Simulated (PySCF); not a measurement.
**One shape, several levels: CH4AlCl (SMILES [CH3][AlH][Cl])**

Wanted: a comparison of 3 runs (CCSD(T)/ANO-RCC-MB, CCSD(T)/ANO-RCC-VDZ, CCSD(T)/ANO-RCC-VDZP) of CH4AlCl. Input form: a Python script.

Program for the calculation: PySCF 2.14.0.

### Step 1. Starting point

The species is CH4AlCl (7 atoms), meant as a singlet with charge 0. SMILES: `[CH3][AlH][Cl]`. Geometry: relaxed at PBE0-D4/def2-TZVP.

Bond lengths: C1–Al2 1.938 Å, Al2–Cl3 2.105 Å, C1–H4 1.095 Å, C1–H5 1.091 Å, C1–H6 1.095 Å, Al2–H7 1.579 Å. Angles: C1–Al2–Cl3 119.4°, C1–Al2–H7 124.6°, Cl3–Al2–H7 116.1°, Al2–C1–H4 110.5°, Al2–C1–H5 112.6°, Al2–C1–H6 110.6°, H4–C1–H5 108.2°, H4–C1–H6 106.4°, H5–C1–H6 108.2°.

### Step 2. A single-point energy at CCSD(T)/ANO-RCC-MB (sfX2C) (run 1)

run.py

```python
from pyscf import gto, cc

molecule = gto.M(
    atom='''
C     -0.712200     0.523000    -0.285500
Al     0.857100    -0.506700     0.197600
Cl     0.695700    -2.008100     1.663900
H     -0.538800     1.590300    -0.112400
H     -1.598400     0.225700     0.277700
H     -0.932100     0.413800    -1.352500
H      2.289900    -0.306000    -0.434600
''',
    basis='ano-rcc-mb',
    verbose=3,
    charge=0,
    max_memory=1860,
)

mf = molecule.RHF()
mf = mf.sfx2c1e()
mf.conv_tol = 1e-10
mf.kernel()
if not mf.converged:
    mf = mf.newton().run(mf.mo_coeff, mf.mo_occ)

mycc = cc.CCSD(mf, frozen=11)
mycc.kernel()
e_t = mycc.ccsd_t()
e_final = mycc.e_tot + e_t
print('E = %.10f Eh' % e_final)
```

Launch:

```sh
OMP_NUM_THREADS=1 python run.py
```

Output:

```text
converged SCF energy = -743.441641785224
E(CCSD) = -743.5498096032478  E_corr = -0.1081678180235316
CCSD(T) correction = -0.00159975903379138
E = -743.5514093623 Eh
```

Wall time 2 s (1 thread of Arm Neoverse V2, shared host); peak memory 0.14 GiB.

### Step 3. The energy at CCSD(T)/ANO-RCC-VDZ (sfX2C) (run 2)

run.py

```python
from pyscf import gto, cc

mol = gto.Mole()
mol.atom = '''
C   -0.712200   0.523000  -0.285500
Al   0.857100  -0.506700   0.197600
Cl   0.695700  -2.008100   1.663900
H   -0.538800   1.590300  -0.112400
H   -1.598400   0.225700   0.277700
H   -0.932100   0.413800  -1.352500
H    2.289900  -0.306000  -0.434600
'''
mol.basis = 'ano-rcc-vdz'
mol.verbose = 4
mol.spin = 0
mol.max_memory = 1860
mol.charge = 0
mol.build()

myscf = mol.RHF()
myscf = myscf.sfx2c1e()
myscf.conv_tol = 1e-10
myscf.kernel()
if not myscf.converged:
    myscf = myscf.newton().run(myscf.mo_coeff, myscf.mo_occ)

mycc = cc.CCSD(myscf, frozen=11)
mycc.kernel()
e_t = mycc.ccsd_t()
e_tot = mycc.e_tot + e_t
print('E = %.10f Eh' % e_tot)
```

Launch:

```sh
OMP_NUM_THREADS=1 python run.py
```

Output:

```text
PySCF version 2.14.0

[... 65 lines left out ...]
converged SCF energy = -743.504770421366
[... 12 lines left out ...]
Init t2, MP2 energy = -743.669145186993  E_corr(MP2) -0.164374765626164
[... 11 lines left out ...]
CCSD converged
[... 2 lines left out ...]
E = -743.7001370949 Eh
```

Wall time 2.5 s (1 thread of Arm Neoverse V2, shared host); peak memory 0.14 GiB.

### Step 4. The energy at CCSD(T)/ANO-RCC-VDZP (sfX2C) (run 3)

input.xyz

```xyz
7

C     -0.712200     0.523000    -0.285500
Al     0.857100    -0.506700     0.197600
Cl     0.695700    -2.008100     1.663900
H     -0.538800     1.590300    -0.112400
H     -1.598400     0.225700     0.277700
H     -0.932100     0.413800    -1.352500
H      2.289900    -0.306000    -0.434600
```

calc.py

```python
from pyscf import gto, cc

mol = gto.M(
    atom='input.xyz',
    verbose=4,
    max_memory=1860,
    basis='ano-rcc-vdzp',
    charge=0,
)

mf = mol.RHF()
mf = mf.sfx2c1e()
mf.conv_tol = 1e-10
mf.kernel()
if not mf.converged:
    mf = mf.newton().run(mf.mo_coeff, mf.mo_occ)

mycc = cc.CCSD(mf, frozen=11)
mycc.kernel()
e_t = mycc.ccsd_t()
e_tot = mycc.e_tot + e_t
print('Final energy', e_tot)
```

Launch:

```sh
OMP_NUM_THREADS=1 python calc.py
```

Output:

```text
PySCF version 2.14.0

[... 65 lines left out ...]
converged SCF energy = -743.583645128956
[... 12 lines left out ...]
Init t2, MP2 energy = -743.939706151021  E_corr(MP2) -0.356061022065061
[... 11 lines left out ...]
CCSD converged
[... 2 lines left out ...]
Final energy -743.9883634074672
```

It took 12 s on 1 thread of Arm Neoverse V2, shared host; peak memory 0.23 GiB.

### Step 5. Overview of the runs

| run | level | energy (Eh) | dipole moment (D) of the reference | HOMO energy (eV) | LUMO energy (eV) | wall time |
| --- | --- | --- | --- | --- | --- | --- |
| 1 | CCSD(T)/ANO-RCC-MB (sfX2C) | -743.551409 | 2.74 | -11.81 | 0.98 | 2 s |
| 2 | CCSD(T)/ANO-RCC-VDZ (sfX2C) | -743.700137 | 3.22 | -11.51 | 1.39 | 2.5 s |
| 3 | CCSD(T)/ANO-RCC-VDZP (sfX2C) | -743.988363 | 2.08 | -11.39 | 1.94 | 12 s |

### Step 6. Results

```
                                           quantity          value
                                run 3: total energy  -743.98836 Eh
        run 3: dipole moment (Hartree–Fock density)         2.08 D
         run 3: HOMO energy (Hartree–Fock orbitals)      -11.39 eV
         run 3: LUMO energy (Hartree–Fock orbitals)        1.94 eV
       run 3: HOMO–LUMO gap (Hartree–Fock orbitals)       13.34 eV
run 3: correlation energy (11 core orbitals frozen)     -404.7 mEh
                              run 3: (T) correction      -9.73 mEh
                               run 3: T1 diagnostic          0.009
```

In run 1 the basis is minimal, so the values are rough. All runs together took 17 s, the longest 12 s.
